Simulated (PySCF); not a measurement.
# H2NO (SMILES N[O]): UCISD/STO-3G

Aim: the vertical ionisation energy of H2NO at UCISD/STO-3G, from 2 runs. Input form: a Python script.

The results are computed with PySCF 2.14.0.

12 further runs of the same task are left out: 3 that didn't finish, 9 set aside as unsound or not needed.

### 1 Starting point

H2NO: 4 atoms, total charge 0, spin state doublet. SMILES: `N[O]`. The coordinates come from a GFN2-xTB relaxation.

Bond lengths: N1–O2 1.277 Å, N1–H3 1.017 Å, N1–H4 1.017 Å. Angles: O2–N1–H3 118.4°, O2–N1–H4 118.4°, H3–N1–H4 119.4°.

### 2 The energy at UCISD/STO-3G

The input, job.py:

```python
# N[O]
from pyscf import gto, ci

mol = gto.M(
    atom='''
N     -0.028554     0.077687    -0.203240
O      1.519963     0.675067     1.549197
H     -1.830030     0.737957    -0.094656
H      0.338620    -1.490710    -1.251301
''',
    basis='sto-3g',
    spin=1,
    max_memory=1860,
    verbose=3,
    unit='bohr',
)

mf = mol.UHF()
mf.conv_tol = 1e-10
mf.kernel()
if not mf.converged:
    mf = mf.newton().run(mf.mo_coeff, mf.mo_occ)

cisd = ci.CISD(mf, frozen=2)
cisd.kernel()
e_tot = cisd.e_tot
print('E(%s) = %.9f' % ('CISD', e_tot))
```

Run with:

```
$ OMP_NUM_THREADS=1 python job.py
```

Output:

```text
converged SCF energy = -128.674423771209  <S^2> = 0.75203001  2S+1 = 2.002029
E(UCISD) = -128.75922178588  E_corr = -0.08479801467102907
E(CISD) = -128.759221786
```

Run time: 0.91 s. Hardware: 1 thread of Arm Neoverse V1, shared host; peak memory 0.12 GiB.

### 3 The singlet cation

The input, input.py:

```python
from pyscf import gto, ci

mol = gto.Mole()
mol.atom = '''
N     -0.015110     0.041110    -0.107550
O      0.804330     0.357230     0.819800
H     -0.968410     0.390510    -0.050090
H      0.179190    -0.788850    -0.662160
'''
mol.verbose = 3
mol.spin = 0
mol.charge = 1
mol.max_memory = 1860
mol.basis = 'sto-3g'
mol.build()

mf = mol.RHF()
mf.conv_tol = 1e-10
mf.kernel()
if not mf.converged:
    mf = mf.newton().run(mf.mo_coeff, mf.mo_occ)

cisd = ci.CISD(mf, frozen=2)
cisd.kernel()
energy = cisd.e_tot
print('E = %.10f Eh' % energy)
```

Run with:

```
$ OMP_NUM_THREADS=1 python input.py
```

Output:

```text
converged SCF energy = -128.386268890567
E(RCISD) = -128.5439834528342  E_corr = -0.157714562267131
E = -128.5439834528 Eh
```

Run time: 0.91 s. Hardware: 1 thread of Arm Neoverse V1, shared host; peak memory 0.12 GiB.

### 4 What came out

Level: UCISD/STO-3G, 2 core orbitals frozen.

| quantity | value |
| --- | --- |
| doublet H2NO: total energy | -128.75922 Eh |
| doublet H2NO: dipole moment (Hartree–Fock density) | 1.82 D |
| doublet H2NO: HOMO energy (Hartree–Fock orbitals) (highest over α and β) | -8.36 eV |
| doublet H2NO: LUMO energy (Hartree–Fock orbitals) (lowest over α and β) | 10.19 eV |
| doublet H2NO: correlation energy (2 core orbitals frozen) | -84.8 mEh |
| doublet H2NO: ⟨S²⟩ of the reference determinant | 0.752 |
| singlet cation: total energy | -128.54398 Eh |
| singlet cation: HOMO energy (Hartree–Fock orbitals) | -22.87 eV |
| singlet cation: LUMO energy (Hartree–Fock orbitals) | -6.40 eV |
| singlet cation: HOMO–LUMO gap (Hartree–Fock orbitals) | 16.47 eV |
| singlet cation: correlation energy (2 core orbitals frozen) | -157.7 mEh |
| vertical ionisation energy (to the singlet cation) | 5.857 eV |

Removing an electron at fixed nuclei costs 5.86 eV (135 kcal/mol). Only the singlet of the ionised species was computed; a triplet could lie lower. In a minimal basis such a difference can be off by several eV, whatever the method. Mulliken charges (singlet cation) of the mean-field density run from -0.06 on N1 to +0.39 on H3.
